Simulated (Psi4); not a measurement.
# AlSiH5 (SMILES [H][Al]([H])[SiH3]) at PBE0/def2-SVPD

Aim: the vertical singlet–triplet gap of AlSiH5 at PBE0/def2-SVPD, from 2 runs. 

The calculation is run with Psi4 1.11.

2 further runs of the same task are left out: 2 set aside as unsound or not needed.

**1. The system as given**

AlSiH5: 7 atoms, total charge 0, spin state singlet. SMILES: `[H][Al]([H])[SiH3]`. Geometry: a GFN2-xTB relaxation, a rough one for these elements and not checked as a minimum.

Bond lengths: Al1–Si4 2.421 Å, Al1–H2 1.567 Å, Al1–H3 1.566 Å, Si4–H5 1.482 Å, Si4–H6 1.482 Å, Si4–H7 1.482 Å. Angles: Al1–Si4–H5 114.1°, Al1–Si4–H6 113.8°, Al1–Si4–H7 116.0°, H2–Al1–Si4 125.8°, H3–Al1–Si4 126.2°, H5–Si4–H6 104.0°, H5–Si4–H7 103.8°, H6–Si4–H7 103.8°, H2–Al1–H3 107.9°.

**2. Energy and gradient at PBE0/def2-SVPD**

run.py

```python
import psi4

psi4.set_memory('1600 MB')
psi4.set_num_threads(1)
psi4.core.set_output_file('run.log', False)

molecule = psi4.geometry("""
0 1
Al     0.688040     1.201700     0.003860
H      2.245410     1.365000     0.056470
H      0.053380     2.633190    -0.016580
Si    -0.517390    -0.897790    -0.016750
H     -1.851430    -0.836410     0.625620
H      0.177610    -1.992690     0.701130
H     -0.795620    -1.472990    -1.353750
units angstrom
symmetry c1
no_reorient
no_com
""")

psi4.set_options({
    'basis': 'def2-SVPD',
    'reference': 'rks',
    'puream': True,
    'e_convergence': 1e-09,
    'd_convergence': 1e-08,
    'scf_type': 'pk',
    'dft_radial_points': 99,
    'dft_spherical_points': 590,
})

E, wfn = psi4.gradient('pbe0', return_wfn=True)
psi4.oeprop(wfn, 'DIPOLE', 'MAYER_INDICES', 'QUADRUPOLE')
print('gradient / Eh bohr^-1')
print(E.np.round(6))
print(f'energy = {wfn.energy():.10f} Eh')
```

Launch:

```
python run.py
```

run.log:

```text
[...]
  Running in c1 symmetry.
[...]
  Nuclear repulsion =   75.536553792184819
[...]
  Multiplicity = 1
[...]
  Nalpha       = 16
  Nbeta        = 16
[...]
    Number of basis functions: 88
[...]
   @RKS iter   1:  -534.43740403983531   -4.78373e-01   2.44923e-03 DIIS/ADIIS
[...]
   @RKS iter   9:  -534.47628059777446   -3.29692e-12   4.22985e-09 DIIS
[...]
    Orbital Energies [Eh]
    ---------------------
    Doubly Occupied:
       1A    -66.230712     2A    -56.157677     3A     -5.324494
       4A     -4.191130     5A     -3.661583     6A     -3.661496
       7A     -3.660922     8A     -2.728839     9A     -2.720107
      10A     -2.720039    11A     -0.554417    12A     -0.424291
      13A     -0.357011    14A     -0.356325    15A     -0.307593
      16A     -0.295151
[...]
  @RKS Final Energy:  -534.47628059777446
   => Energetics <=
    Nuclear Repulsion Energy =             75.5365537921848187
    One-Electron Energy =                -891.2904609809758085
    Two-Electron Energy =                 312.3626502021723468
    DFT Exchange-Correlation Energy =     -31.0850236111558225
    Empirical Dispersion Energy =           0.0000000000000000
    VV10 Nonlocal Energy =                  0.0000000000000000
    Total Energy =                       -534.4762805977744620
[...]
  -Total Gradient:
     Atom            X                  Y                   Z
    ------   -----------------  -----------------  -----------------
       1       -0.003960989382    -0.006454400808     0.000525421968
       2       -0.008471941793     0.006261213278    -0.000186055905
       3        0.009781622653    -0.004376789382     0.000412689142
       4        0.004512041420     0.007931816260    -0.002018745917
       5        0.005362084988    -0.004237003073    -0.003342714820
       6       -0.006068987056     0.002323527148    -0.003701356770
       7       -0.001153514922    -0.001447883554     0.008310080685
[...]
 Multipole Moments:
 ------------------------------------------------------------------------------------
     Multipole            Electronic (a.u.)      Nuclear  (a.u.)        Total (a.u.)
 ------------------------------------------------------------------------------------
 L = 1.  Multiply by 2.5417464519 to convert [e a0] to [Debye]
 Dipole X            :         -2.9089991            2.8920558           -0.0169433
 Dipole Y            :         -5.2172218            5.1951217           -0.0221001
 Dipole Z            :          0.3053138           -0.3239557           -0.0186420
 Magnitude           :                                                    0.0335114
 L = 2.  Multiply by 1.3450342976 to convert [e a0^2] to [Debye ang]
 Quadrupole XX       :        -92.8981780           67.9893117          -24.9088663
 Quadrupole XY       :        -82.2756018           81.5054593           -0.7701424
[...]
```

On the terminal:

```text
gradient / Eh bohr^-1
[[-0.003961 -0.006454  0.000525]
 [-0.008472  0.006261 -0.000186]
 [ 0.009782 -0.004377  0.000413]
 [ 0.004512  0.007932 -0.002019]
 [ 0.005362 -0.004237 -0.003343]
 [-0.006069  0.002324 -0.003701]
 [-0.001154 -0.001448  0.00831 ]]
energy = -534.4762805978 Eh
```

Run time: 9.6 s. Hardware: 1 thread of AMD EPYC 9R45 (Zen 5), shared host; peak memory 0.78 GiB.

**3. The triplet, same level**

alh5si.py

```python
import psi4

psi4.set_memory('1600 MB')
psi4.set_num_threads(1)
psi4.core.set_output_file('output.dat', False)

m = psi4.geometry("""
0 3
Al
H 1 1.566792
H 1 1.566006 2 107.93882
Si 1 2.421021 3 126.21416 2 179.37182
H 4 1.481914 1 114.1175 3 -29.88858
H 4 1.48229 5 104.04856 1 124.5524
H 4 1.481835 5 103.77787 6 108.31647
symmetry c1
""")

psi4.set_options({
    'basis': 'def2-SVPD',
    'reference': 'uks',
    'puream': True,
    'e_convergence': 1e-09,
    'd_convergence': 1e-08,
    'scf_type': 'pk',
    'dft_radial_points': 99,
    'dft_spherical_points': 590,
    'maxiter': 200,
})

result, w = psi4.gradient('pbe0', molecule=m, return_wfn=True)
psi4.oeprop(w, 'LOWDIN_CHARGES', 'WIBERG_LOWDIN_INDICES', 'DIPOLE', title='PBE0')
print('gradient / Eh bohr^-1')
print(result.np.round(6))
print(f'energy = {w.energy():.10f} Eh')
for k, v in sorted(psi4.core.scalar_variables().items()):
    print(f'{k:45s} {v:18.10f}')
```

Launch:

```
python alh5si.py
```

output.dat, shortened:

```text
[...]
  Running in c1 symmetry.
[...]
  Nuclear repulsion =   75.536560345480197
[...]
  Multiplicity = 3
[...]
  Nalpha       = 17
  Nbeta        = 15
[...]
    Number of basis functions: 88
[...]
   @UKS iter   1:  -534.30632755545116   -3.47296e-01   1.97109e-03 ADIIS/DIIS
[...]
   @UKS iter  14:  -534.33510103770936   -8.70841e-11   9.30489e-09 DIIS
[...]
   @S^2 Observed:                2.003442794E+00
[...]
  @UKS Final Energy:  -534.33510103770936
   => Energetics <=
    Nuclear Repulsion Energy =             75.5365603454801970
    One-Electron Energy =                -890.2966280956384253
    Two-Electron Energy =                 311.4642043135407903
    DFT Exchange-Correlation Energy =     -31.0392376010919691
    Empirical Dispersion Energy =           0.0000000000000000
    VV10 Nonlocal Energy =                  0.0000000000000000
    Total Energy =                       -534.3351010377093644
[...]
  -Total Gradient:
     Atom            X                  Y                   Z
    ------   -----------------  -----------------  -----------------
       1        0.003120110806    -0.027174345597    -0.019556014139
       2       -0.000451439842     0.018282293794    -0.009417362140
       3       -0.000481583034    -0.003409866291     0.020241485513
       4        0.002347604611     0.030547673733     0.021676438772
       5        0.003927789700    -0.013414663133     0.002510757609
       6        0.003907901193    -0.001946230913    -0.013360620495
       7       -0.012369738506    -0.002884540905    -0.002094438595
[...]
 Multipole Moments:
 ------------------------------------------------------------------------------------
     Multipole            Electronic (a.u.)      Nuclear  (a.u.)        Total (a.u.)
 ------------------------------------------------------------------------------------
 L = 1.  Multiply by 2.5417464519 to convert [e a0] to [Debye]
 Dipole X            :          0.1044098           -0.0671047            0.0373051
 Dipole Y            :          1.0006103           -1.7400733           -0.7394630
 Dipole Z            :          0.7089429           -1.2427884           -0.5338455
 Magnitude           :                                                    0.9127915
[...]
```

Standard output:

```text
gradient / Eh bohr^-1
[[ 0.00312  -0.027174 -0.019556]
 [-0.000451  0.018282 -0.009417]
 [-0.000482 -0.00341   0.020241]
 [ 0.002348  0.030548  0.021676]
 [ 0.003928 -0.013415  0.002511]
 [ 0.003908 -0.001946 -0.013361]
 [-0.01237  -0.002885 -0.002094]]
energy = -534.3351010377 Eh
CURRENT ENERGY                                   -534.3351010377
CURRENT REFERENCE ENERGY                         -534.3351010377
DD SOLVATION ENERGY                                 0.0000000000
DFT FUNCTIONAL TOTAL ENERGY                      -534.3351010377
DFT TOTAL ENERGY                                 -534.3351010377
DFT VV10 ENERGY                                     0.0000000000
DFT XC ENERGY                                     -31.0392376011
GRID ELECTRONS ALPHA                               16.9999998678
GRID ELECTRONS BETA                                14.9999999518
GRID ELECTRONS TOTAL                               31.9999998197
NUCLEAR REPULSION ENERGY                           75.5365603455
ONE-ELECTRON ENERGY                              -890.2966280956
PCM POLARIZATION ENERGY                             0.0000000000
PE ENERGY                                           0.0000000000
SCF ITERATION ENERGY                             -534.3351010377
SCF ITERATIONS                                     14.0000000000
SCF TOTAL ENERGY                                 -534.3351010377
TWO-ELECTRON ENERGY                               311.4642043135
XC GRID RADIAL POINTS                              99.0000000000
XC GRID SPHERICAL POINTS                          590.0000000000
XC GRID TOTAL POINTS                           392978.0000000000
```

It took 19 s on 1 thread of AMD EPYC 9R45 (Zen 5), shared host; peak memory 0.78 GiB.

**4. Outcome**

Level: PBE0/def2-SVPD.

| quantity | value |
| --- | --- |
| singlet: total energy | -534.47628 Eh |
| singlet: dipole moment | 0.09 D |
| singlet: HOMO energy | -8.03 eV |
| singlet: LUMO energy | -2.19 eV |
| singlet: HOMO–LUMO gap | 5.85 eV |
| singlet: largest force on an atom | 0.551 eV/Å |
| triplet: total energy | -534.33510 Eh |
| triplet: dipole moment | 2.32 D |
| triplet: HOMO energy (highest over α and β) | -4.44 eV |
| triplet: ⟨S²⟩ | 2.003 |
| triplet: largest force on an atom | 1.930 eV/Å |
| vertical energy of the triplet above the singlet | 3.842 eV |

What this shows: At this shape the triplet lies 3.84 eV (371 kJ/mol) above the singlet. The largest force (singlet) is 0.55 eV/Å: the shape isn't a stationary point for this species at this level.
